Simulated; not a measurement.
Input:

Input:
```yaml
crystal:
  periodic: [false, false, false]
  atoms:
    - {symbol: O, position_ang: [0.00257687, 0.12728388, -0.01124291]}
    - {symbol: H, position_ang: [-0.79512540, -0.49488412, 0.02643553]}
    - {symbol: H, position_ang: [0.77451044, -0.52338691, 0.06350776]}
basis:
  gaussian:
    orbitals: def2-TZVPD
hamiltonian:
  xc: {name: wB97X}
```

Problem. Predict the final energy.

Solution. -76.43756 Eh (wB97X/def2-TZVPD). The basis has 58 functions.
